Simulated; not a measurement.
in.yaml

```yaml
crystal:
  periodic: [false, false, false]
  atoms:
    - {symbol: B, position_ang: [0.000000, 0.000000, 0.930426]}
    - {symbol: Al, position_ang: [0.000000, 0.000000, -0.758873]}
    - {symbol: H, position_ang: [0.000000, 0.000000, 1.977459]}
    - {symbol: H, position_ang: [0.000000, 0.000000, -2.149012]}
basis:
  gaussian: {orbitals: 6-31G}
magnetization: {spin_polarized: false, initial_magnetization: 2}
hamiltonian: {xc: pbe0}
correlation: {method: fic_mrcisd_q, electrons: outside_noble_gas, active_space: {window: {electrons: 4, orbitals: 4}}}
scf: {lower_state_search: full}
```

```sh
$ dft run in.yaml --threads 1 --pin off --events-out ev --progress --plain --max-ram 2393MiB
```

Problem. What does the program do with this input?

Solution. Refused. The input was made wrong on purpose (active space on a functional), so the run isn't a sound calculation of what was asked.
```
Error: invalid value for `correlation.active_space`: it starts from restricted Hartree–Fock orbitals; set hamiltonian.xc: hf without magnetization.spin_polarized
```

Cost: the calculation behind this (4 atoms in its input) lasted 0.03 s of wall time on one thread of Arm Neoverse N1. The host was shared, and the program was a development build.
